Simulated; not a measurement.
# S3− (doublet): geometry and frequencies at several levels

Wanted for S3− (doublet): geometry and frequencies at several levels. Charge -1. Spin multiplicity 2.

Method: the levels named in each step.

### Step 1. The structure to begin with

Bond lengths: S1–S2 1.985 Å, S2–S3 1.985 Å. Angles: S1–S2–S3 115.3°.

As a file:

```xyz
3

S    -1.6775   -0.3515   -0.0036
S     0.0012    0.7080   -0.0029
S     1.6764   -0.3565    0.0065
```

### Step 2. A rough first relaxation, PBE-D4/def2-SVPD

input.yaml

```yaml
crystal:
  periodic: [false, false, false]
  atoms:
    - { symbol: S, position_ang: [-1.67753, -0.35148, -0.00361] }
    - { symbol: S, position_ang: [0.00119, 0.70803, -0.00293] }
    - { symbol: S, position_ang: [1.67645, -0.35655, 0.00654] }
magnetization:
  spin_polarized: true
  initial_magnetization: 1
total_charge: -1
basis:
  gaussian: { orbitals: def2-SVPD }
hamiltonian:
  xc: pbe
  dispersion: d4
relax:
  f_tol: 0.03
  max_steps: 200
```

Command:

```console
$ dft run input.yaml --threads 2 --pin off --max-ram 5120MiB --backend cpu --events-out ev --progress --plain --runs-dir out
```

What it wrote (excerpt; [...] marks lines left out):

```text
Warning: RAYON_NUM_THREADS=2 ignored (pool sized by the plan → 2); use --threads N
[...]
Functional definition: PBE
[...]
810 factors; their error is unknown
[...]
mean field -32484.61530870 eV, -1193.7875937317 hartree, gradient 1.8e-5 eV, S^2 0.751526; 3 other end points of the search recorded, 0 dependent functions left out
[...]
reference -32484.61534282 eV, -1193.7875949854 hartree; 25, 24 occupied and 56, 57 virtual orbitals, 810 factors
relax step   1: F+E_penalty+E_count = -32484.73218590 eV  Δ(F+E_penalty+E_count) = +0.000e0 eV  max|allowed force component| = 1.148e0 eV/Å  Δτ_max = 0.0000 Å  (81 SCF iters, accepted)
[...]
relax step   3: F+E_penalty+E_count = -32484.79086635 eV  Δ(F+E_penalty+E_count) = -3.411e-4 eV  max|allowed force component| = 6.030e-2 eV/Å  Δτ_max = 0.0144 Å  (29 SCF iters, accepted)
[...]
relax step   4: F+E_penalty+E_count = -32484.79116950 eV  Δ(F+E_penalty+E_count) = -3.032e-4 eV  max|allowed force component| = 5.203e-4 eV/Å  Δτ_max = 0.0059 Å  (28 SCF iters, accepted)
810 factors; their error is unknown
[...]
mean field -32484.67608352 eV, -1193.7898271650 hartree, gradient 4.7e-5 eV, S^2 0.751525; 5 other end points of the search recorded, 0 dependent functions left out
[...]
reference -32484.67611828 eV, -1193.7898284423 hartree; 25, 24 occupied and 56, 57 virtual orbitals, 810 factors
Total energy: -32484.79120426 eV, -1193.7940577742 hartree
Atom 0 at    -1.726484    -0.359789    -0.003723 Å, force     0.000418     0.000298     0.000000 eV/Å
Atom 1 at     0.001154     0.724837    -0.003000 Å, force    -0.000123    -0.000520     0.000002 eV/Å
Atom 2 at     1.725440    -0.365048     0.006723 Å, force    -0.000295     0.000222    -0.000002 eV/Å
Dipole moment:     0.000341     0.214093    -0.000886 e Å
```


Step by step:

```csv
step,energy from step 1 (eV),largest force component (eV/Å)
1,0.0000,1.1482
2,-0.0583,0.1192
3,-0.0587,0.0603
4,-0.0590,0.0005
```

Step 1 is the start.

Before: Bond lengths: S1–S2 1.985 Å, S2–S3 1.985 Å. Angles: S1–S2–S3 115.3°.

After: Bond lengths: S1–S2 2.040 Å, S2–S3 2.040 Å. Angles: S1–S2–S3 115.6°.

### Step 3. Relaxation, HF/STO-3G

input.yaml

```yaml
crystal:
  periodic: [false, false, false]
  atoms:
    - { symbol: S, position_ang: [-1.72648402, -0.3597893, -0.00372341] }
    - { symbol: S, position_ang: [0.00115431, 0.72483744, -0.00299974] }
    - { symbol: S, position_ang: [1.72543971, -0.36504813, 0.00672316] }
magnetization:
  spin_polarized: true
  initial_magnetization: 1
total_charge: -1
basis:
  gaussian: { orbitals: STO-3G }
hamiltonian:
  xc: hf
relax:
  f_tol: 0.002
  max_steps: 150
```

Command:

```console
$ dft run input.yaml --threads 2 --pin off --max-ram 5120MiB --backend cpu --events-out ev --progress --plain --runs-dir out
```

What it wrote (excerpt; [...] marks lines left out):

```text
Warning: RAYON_NUM_THREADS=2 ignored (pool sized by the plan → 2); use --threads N
[...]
Functional definition: HF
[...]
329 factors; integrals over basis functions are off by at most 3.6e-6 eV
[...]
mean field -32091.30650988 eV, -1179.3337619691 hartree, gradient 2.6e-5 eV, S^2 0.755178; 7 other end points of the search recorded, 0 dependent functions left out
[...]
reference -32091.30650988 eV, -1179.3337619691 hartree; 25, 24 occupied and 2, 3 virtual orbitals, 329 factors
relax step   1: F+E_penalty+E_count = -32091.30650988 eV  Δ(F+E_penalty+E_count) = +0.000e0 eV  max|allowed force component| = 1.292e0 eV/Å  Δτ_max = 0.0000 Å  (363 SCF iters, accepted)
[...]
relax step   5: F+E_penalty+E_count = -32091.38302713 eV  Δ(F+E_penalty+E_count) = -5.153e-5 eV  max|allowed force component| = 1.431e-3 eV/Å  Δτ_max = 0.0018 Å  (72 SCF iters, accepted)
[...]
relax step   6: F+E_penalty+E_count = -32091.38302721 eV  Δ(F+E_penalty+E_count) = -7.616e-8 eV  max|allowed force component| = 1.843e-5 eV/Å  Δτ_max = 0.0001 Å  (74 SCF iters, accepted)
329 factors; integrals over basis functions are off by at most 4.5e-6 eV
[...]
mean field -32091.38302721 eV, -1179.3365739293 hartree, gradient 8.5e-6 eV, S^2 0.753888; 12 other end points of the search recorded, 0 dependent functions left out
[...]
reference -32091.38302721 eV, -1179.3365739293 hartree; 25, 24 occupied and 2, 3 virtual orbitals, 329 factors
Total energy: -32091.38302721 eV, -1179.3365739293 hartree
Atom 0 at    -1.678337    -0.403376    -0.003397 Å, force     0.000018     0.000006     0.000000 eV/Å
Atom 1 at     0.024970     0.795079    -0.003219 Å, force    -0.000018    -0.000000    -0.000000 eV/Å
Atom 2 at     1.653477    -0.391703     0.006616 Å, force     0.000000    -0.000006     0.000000 eV/Å
Dipole moment:     0.638434     0.168188     0.001231 e Å
```

Run time: 4.4 s. Hardware: 2 threads of Intel Xeon Platinum 8259CL at 2.50GHz (Skylake/Cascade Lake), shared host; peak memory 0.1 GiB.

The steps of the relaxation:

| step | energy from step 1 (eV) | largest force component (eV/Å) |
| --- | --- | --- |
| 1 | 0.0000 | 1.2921 |
| 2 | 0.0320 | 0.9650 |
| 3 | -0.0740 | 0.2531 |
| 4 | -0.0765 | 0.0449 |
| 5 | -0.0765 | 0.0014 |
| 6 | -0.0765 | 0.0000 |

Step 1 is the start. Step 2 was tried and not accepted.

Before: Bond lengths: S1–S2 2.040 Å, S2–S3 2.040 Å. Angles: S1–S2–S3 115.6°.

After: Bond lengths: S1–S2 2.083 Å, S2–S3 2.015 Å. Angles: S1–S2–S3 108.8°.

### Step 4. Frequencies, HF/STO-3G

input.yaml

```yaml
crystal:
  periodic: [false, false, false]
  atoms:
    - { symbol: S, position_ang: [-1.67833706, -0.40337558, -0.00339742] }
    - { symbol: S, position_ang: [0.02497035, 0.79507862, -0.00321884] }
    - { symbol: S, position_ang: [1.65347672, -0.39170303, 0.00661627] }
magnetization:
  spin_polarized: true
  initial_magnetization: 1
total_charge: -1
basis:
  gaussian: { orbitals: STO-3G }
hamiltonian:
  xc: hf
phonons: {}
```

Command:

```console
$ dft run input.yaml --threads 2 --pin off --max-ram 5120MiB --backend cpu --events-out ev --progress --plain --runs-dir out
```

What it wrote (excerpt; [...] marks lines left out):

```text
Warning: RAYON_NUM_THREADS=2 ignored (pool sized by the plan → 2); use --threads N
[...]
[... 1 set-up line as earlier in the session ...]
[...]
329 factors; integrals over basis functions are off by at most 4.4e-6 eV
[...]
mean field -32091.38302563 eV, -1179.3365738712 hartree, gradient 1.4e-5 eV, S^2 0.753888; 9 other end points of the search recorded, 0 dependent functions left out
[...]
reference -32091.38302563 eV, -1179.3365738712 hartree; 25, 24 occupied and 2, 3 virtual orbitals, 329 factors
[...]
329 factors; integrals over basis functions are off by at most 4.4e-6 eV
mean field -32091.38300206 eV, -1179.3365730052 hartree, gradient 2.2e-6 eV, S^2 0.753885; 0 other end points of the search recorded, 0 dependent functions left out
[...]
reference -32091.38300206 eV, -1179.3365730052 hartree; 25, 24 occupied and 2, 3 virtual orbitals, 329 factors
[...]
329 factors; integrals over basis functions are off by at most 4.4e-6 eV
[...]
mean field -32091.38299801 eV, -1179.3365728561 hartree, gradient 2.2e-6 eV, S^2 0.753944; 0 other end points of the search recorded, 0 dependent functions left out
[...]
reference -32091.38299801 eV, -1179.3365728561 hartree; 25, 24 occupied and 2, 3 virtual orbitals, 329 factors
[...]
329 factors; integrals over basis functions are off by at most 4.4e-6 eV
[...]
mean field -32091.38299789 eV, -1179.3365728519 hartree, gradient 2.3e-6 eV, S^2 0.753833; 0 other end points of the search recorded, 0 dependent functions left out
[...]
reference -32091.38299789 eV, -1179.3365728519 hartree; 25, 24 occupied and 2, 3 virtual orbitals, 329 factors
Total energy: -32091.38302563 eV, -1179.3365738712 hartree
Atom 0 at    -1.678337    -0.403376    -0.003397 Å, force     0.000019     0.000009     0.000000 eV/Å
Atom 1 at     0.024970     0.795079    -0.003219 Å, force    -0.000027     0.000001    -0.000000 eV/Å
Atom 2 at     1.653477    -0.391703     0.006616 Å, force     0.000009    -0.000010     0.000000 eV/Å
Dipole moment:     0.638434     0.168188     0.001231 e Å
Vibrations: 237.29 570.28 667.25 cm⁻¹, zero-point energy 0.091427 eV
```

It took 3.6 s on 2 threads of Intel Xeon Platinum 8259CL at 2.50GHz (Skylake/Cascade Lake), shared host; peak memory 0.1 GiB.

Harmonic frequencies (cm⁻¹; negative: imaginary): 237, 570, 667.

### Step 5. Relaxation, HF/6-31G*

input.yaml

```yaml
crystal:
  periodic: [false, false, false]
  atoms:
    - { symbol: S, position_ang: [-1.72648402, -0.3597893, -0.00372341] }
    - { symbol: S, position_ang: [0.00115431, 0.72483744, -0.00299974] }
    - { symbol: S, position_ang: [1.72543971, -0.36504813, 0.00672316] }
magnetization:
  spin_polarized: true
  initial_magnetization: 1
total_charge: -1
basis:
  gaussian: { orbitals: "6-31G*" }
hamiltonian:
  xc: hf
relax:
  f_tol: 0.002
  max_steps: 150
```

Command:

```console
$ dft run input.yaml --threads 2 --pin off --max-ram 5120MiB --backend cpu --events-out ev --progress --plain --runs-dir out
```

What it wrote (excerpt; [...] marks lines left out):

```text
Warning: RAYON_NUM_THREADS=2 ignored (pool sized by the plan → 2); use --threads N
[...]
[... 1 set-up line as earlier in the session ...]
[...]
523 factors; integrals over basis functions are off by at most 1.7e-4 eV
[...]
mean field -32451.43261492 eV, -1192.5681522274 hartree, gradient 8.4e-6 eV, S^2 0.764956; 0 other end points of the search recorded, 0 dependent functions left out
[...]
reference -32451.43261492 eV, -1192.5681522274 hartree; 25, 24 occupied and 32, 33 virtual orbitals, 523 factors
relax step   1: F+E_penalty+E_count = -32451.43261492 eV  Δ(F+E_penalty+E_count) = +0.000e0 eV  max|allowed force component| = 9.705e-1 eV/Å  Δτ_max = 0.0000 Å  (150 SCF iters, accepted)
[...]
relax step   3: F+E_penalty+E_count = -32451.48243911 eV  Δ(F+E_penalty+E_count) = -8.317e-3 eV  max|allowed force component| = 4.897e-2 eV/Å  Δτ_max = 0.0325 Å  (66 SCF iters, accepted)
[...]
relax step   4: F+E_penalty+E_count = -32451.48260350 eV  Δ(F+E_penalty+E_count) = -1.644e-4 eV  max|allowed force component| = 6.850e-4 eV/Å  Δτ_max = 0.0037 Å  (60 SCF iters, accepted)
523 factors; integrals over basis functions are off by at most 2.2e-4 eV
[...]
mean field -32451.48260350 eV, -1192.5699892738 hartree, gradient 1.4e-5 eV, S^2 0.764319; 1 other end points of the search recorded, 0 dependent functions left out
[...]
reference -32451.48260350 eV, -1192.5699892738 hartree; 25, 24 occupied and 32, 33 virtual orbitals, 523 factors
Total energy: -32451.48260350 eV, -1192.5699892738 hartree
Atom 0 at    -1.681778    -0.354352    -0.003611 Å, force     0.000685     0.000037     0.000002 eV/Å
Atom 1 at     0.001135     0.713829    -0.002954 Å, force    -0.000033    -0.000056     0.000000 eV/Å
Atom 2 at     1.680753    -0.359477     0.006565 Å, force    -0.000652     0.000018    -0.000002 eV/Å
Dipole moment:     0.000533     0.340655    -0.001410 e Å
```

Wall time 5.8 s (2 threads of Intel Xeon Platinum 8259CL at 2.50GHz (Skylake/Cascade Lake), shared host); peak memory 0.14 GiB.

Relaxation path:

```csv
step,energy from step 1 (eV),largest force component (eV/Å)
1,0.0000,0.9705
2,-0.0415,0.3277
3,-0.0498,0.0490
4,-0.0500,0.0007
```

Step 1 is the start.

Before: Bond lengths: S1–S2 2.040 Å, S2–S3 2.040 Å. Angles: S1–S2–S3 115.6°.

After: Bond lengths: S1–S2 1.993 Å, S2–S3 1.993 Å. Angles: S1–S2–S3 115.0°.

### Step 6. Frequencies, HF/6-31G*

input.yaml

```yaml
crystal:
  periodic: [false, false, false]
  atoms:
    - { symbol: S, position_ang: [-1.68177812, -0.35435247, -0.00361092] }
    - { symbol: S, position_ang: [0.00113482, 0.71382941, -0.00295419] }
    - { symbol: S, position_ang: [1.68075331, -0.35947693, 0.00656513] }
magnetization:
  spin_polarized: true
  initial_magnetization: 1
total_charge: -1
basis:
  gaussian: { orbitals: "6-31G*" }
hamiltonian:
  xc: hf
phonons: {}
```

Command:

```console
$ dft run input.yaml --threads 2 --pin off --max-ram 5120MiB --backend cpu --events-out ev --progress --plain --runs-dir out
```

What it wrote (excerpt; [...] marks lines left out):

```text
Warning: RAYON_NUM_THREADS=2 ignored (pool sized by the plan → 2); use --threads N
[...]
[... 1 set-up line as earlier in the session ...]
[...]
523 factors; integrals over basis functions are off by at most 2.2e-4 eV
[...]
mean field -32451.48262173 eV, -1192.5699899437 hartree, gradient 2.5e-5 eV, S^2 0.764319; 0 other end points of the search recorded, 0 dependent functions left out
[...]
reference -32451.48262173 eV, -1192.5699899437 hartree; 25, 24 occupied and 32, 33 virtual orbitals, 523 factors
[...]
523 factors; integrals over basis functions are off by at most 2.2e-4 eV
mean field -32451.48260152 eV, -1192.5699892009 hartree, gradient 3.0e-6 eV, S^2 0.764314; 0 other end points of the search recorded, 0 dependent functions left out
[...]
reference -32451.48260152 eV, -1192.5699892009 hartree; 25, 24 occupied and 32, 33 virtual orbitals, 523 factors
[...]
523 factors; integrals over basis functions are off by at most 2.2e-4 eV
[...]
mean field -32451.48258310 eV, -1192.5699885239 hartree, gradient 2.1e-6 eV, S^2 0.764325; 0 other end points of the search recorded, 0 dependent functions left out
[...]
reference -32451.48258310 eV, -1192.5699885239 hartree; 25, 24 occupied and 32, 33 virtual orbitals, 523 factors
[...]
523 factors; integrals over basis functions are off by at most 2.2e-4 eV
[...]
mean field -32451.48258306 eV, -1192.5699885227 hartree, gradient 1.9e-6 eV, S^2 0.764313; 0 other end points of the search recorded, 0 dependent functions left out
[...]
reference -32451.48258306 eV, -1192.5699885227 hartree; 25, 24 occupied and 32, 33 virtual orbitals, 523 factors
Total energy: -32451.48262173 eV, -1192.5699899437 hartree
Atom 0 at    -1.681778    -0.354352    -0.003611 Å, force     0.000672     0.000042     0.000002 eV/Å
Atom 1 at     0.001135     0.713829    -0.002954 Å, force    -0.000000    -0.000086     0.000000 eV/Å
Atom 2 at     1.680753    -0.359477     0.006565 Å, force    -0.000672     0.000044    -0.000002 eV/Å
Dipole moment:     0.000523     0.340656    -0.001410 e Å
Vibrations: 252.95 517.59 578.73 cm⁻¹, zero-point energy 0.083644 eV
```

Run time: 6.1 s. Hardware: 2 threads of Intel Xeon Platinum 8259CL at 2.50GHz (Skylake/Cascade Lake), shared host; peak memory 0.14 GiB.

Harmonic frequencies (cm⁻¹; negative: imaginary): 253, 518, 579.

### Step 7. Relaxation, LDA/def2-SVPD

input.yaml

```yaml
crystal:
  periodic: [false, false, false]
  atoms:
    - { symbol: S, position_ang: [-1.72648402, -0.3597893, -0.00372341] }
    - { symbol: S, position_ang: [0.00115431, 0.72483744, -0.00299974] }
    - { symbol: S, position_ang: [1.72543971, -0.36504813, 0.00672316] }
magnetization:
  spin_polarized: true
  initial_magnetization: 1
total_charge: -1
basis:
  gaussian: { orbitals: def2-SVPD }
hamiltonian:
  xc: lda
relax:
  f_tol: 0.002
  max_steps: 150
```

Command:

```console
$ dft run input.yaml --threads 2 --pin off --max-ram 5120MiB --backend cpu --events-out ev --progress --plain --runs-dir out
```

What it wrote (excerpt; [...] marks lines left out):

```text
Warning: RAYON_NUM_THREADS=2 ignored (pool sized by the plan → 2); use --threads N
[...]
Functional definition: SPW92
[...]
810 factors; their error is unknown
[...]
mean field -32386.86885031 eV, -1190.1954776407 hartree, gradient 3.6e-5 eV, S^2 0.750852; 4 other end points of the search recorded, 0 dependent functions left out
[...]
reference -32386.86888333 eV, -1190.1954788543 hartree; 25, 24 occupied and 56, 57 virtual orbitals, 810 factors
relax step   1: F+E_penalty+E_count = -32386.86885031 eV  Δ(F+E_penalty+E_count) = +0.000e0 eV  max|allowed force component| = 3.760e-1 eV/Å  Δτ_max = 0.0000 Å  (134 SCF iters, accepted)
[...]
relax step   3: F+E_penalty+E_count = -32386.87656455 eV  Δ(F+E_penalty+E_count) = -6.298e-5 eV  max|allowed force component| = 1.896e-2 eV/Å  Δτ_max = 0.0054 Å  (28 SCF iters, accepted)
[...]
relax step   4: F+E_penalty+E_count = -32386.87659377 eV  Δ(F+E_penalty+E_count) = -2.922e-5 eV  max|allowed force component| = 2.425e-4 eV/Å  Δτ_max = 0.0018 Å  (25 SCF iters, accepted)
810 factors; their error is unknown
[...]
mean field -32386.87659377 eV, -1190.1957622077 hartree, gradient 1.9e-5 eV, S^2 0.750843; 4 other end points of the search recorded, 0 dependent functions left out
[...]
reference -32386.87662659 eV, -1190.1957634137 hartree; 25, 24 occupied and 56, 57 virtual orbitals, 810 factors
Total energy: -32386.87662659 eV, -1190.1957634137 hartree
Atom 0 at    -1.707540    -0.357153    -0.003677 Å, force     0.000203     0.000123     0.000000 eV/Å
Atom 1 at     0.001143     0.719509    -0.002978 Å, force    -0.000008    -0.000242     0.000001 eV/Å
Atom 2 at     1.706507    -0.362356     0.006655 Å, force    -0.000196     0.000119    -0.000001 eV/Å
Dipole moment:     0.000322     0.209963    -0.000869 e Å
```

It took 8.1 s on 2 threads of Intel Xeon Platinum 8259CL at 2.50GHz (Skylake/Cascade Lake), shared host; peak memory 0.18 GiB.

The steps of the relaxation:

```csv
step,E - E(step 1) (eV),largest force component (eV/Å)
1,0.0000,0.3760
2,-0.0077,0.0213
3,-0.0077,0.0190
4,-0.0077,0.0002
```

Step 1 is the start.

Before: Bond lengths: S1–S2 2.040 Å, S2–S3 2.040 Å. Angles: S1–S2–S3 115.6°.

After: Bond lengths: S1–S2 2.020 Å, S2–S3 2.020 Å. Angles: S1–S2–S3 115.4°.

### Step 8. Frequencies, LDA/def2-SVPD

input.yaml

```yaml
crystal:
  periodic: [false, false, false]
  atoms:
    - { symbol: S, position_ang: [-1.70753953, -0.35715265, -0.00367712] }
    - { symbol: S, position_ang: [0.00114255, 0.71950877, -0.0029777] }
    - { symbol: S, position_ang: [1.70650698, -0.36235611, 0.00665483] }
magnetization:
  spin_polarized: true
  initial_magnetization: 1
total_charge: -1
basis:
  gaussian: { orbitals: def2-SVPD }
hamiltonian:
  xc: lda
phonons: {}
```

Command:

```console
$ dft run input.yaml --threads 2 --pin off --max-ram 5120MiB --backend cpu --events-out ev --progress --plain --runs-dir out
```

What it wrote (excerpt; [...] marks lines left out):

```text
Warning: RAYON_NUM_THREADS=2 ignored (pool sized by the plan → 2); use --threads N
[...]
[... 1 set-up line as earlier in the session ...]
[...]
810 factors; their error is unknown
[...]
mean field -32386.87659377 eV, -1190.1957622077 hartree, gradient 3.6e-5 eV, S^2 0.750843; 3 other end points of the search recorded, 0 dependent functions left out
[...]
reference -32386.87662659 eV, -1190.1957634137 hartree; 25, 24 occupied and 56, 57 virtual orbitals, 810 factors
[...]
810 factors; their error is unknown
mean field -32386.87657596 eV, -1190.1957615530 hartree, gradient 2.1e-6 eV, S^2 0.750843; 0 other end points of the search recorded, 0 dependent functions left out
[...]
reference -32386.87660877 eV, -1190.1957627588 hartree; 25, 24 occupied and 56, 57 virtual orbitals, 810 factors
[...]
810 factors; their error is unknown
[...]
810 factors; their error is unknown
[...]
mean field -32386.87655624 eV, -1190.1957608285 hartree, gradient 1.2e-6 eV, S^2 0.750843; 0 other end points of the search recorded, 0 dependent functions left out
[...]
reference -32386.87658906 eV, -1190.1957620346 hartree; 25, 24 occupied and 56, 57 virtual orbitals, 810 factors
[...]
810 factors; their error is unknown
mean field -32386.87655676 eV, -1190.1957608477 hartree, gradient 1.1e-6 eV, S^2 0.750843; 0 other end points of the search recorded, 0 dependent functions left out
[...]
reference -32386.87658958 eV, -1190.1957620535 hartree; 25, 24 occupied and 56, 57 virtual orbitals, 810 factors
Total energy: -32386.87662659 eV, -1190.1957634137 hartree
Atom 0 at    -1.707540    -0.357153    -0.003677 Å, force     0.000200     0.000120     0.000000 eV/Å
Atom 1 at     0.001143     0.719509    -0.002978 Å, force    -0.000000    -0.000241     0.000001 eV/Å
Atom 2 at     1.706507    -0.362356     0.006655 Å, force    -0.000200     0.000121    -0.000001 eV/Å
Dipole moment:     0.000323     0.209964    -0.000869 e Å
Vibrations: 214.29 519.32 548.26 cm⁻¹, zero-point energy 0.079466 eV
```

Run time: 6.5 s. Hardware: 2 threads of Intel Xeon Platinum 8259CL at 2.50GHz (Skylake/Cascade Lake), shared host; peak memory 0.18 GiB.

Harmonic frequencies (cm⁻¹; negative: imaginary): 214, 519, 548.

(Continued in part 2 of 2.)
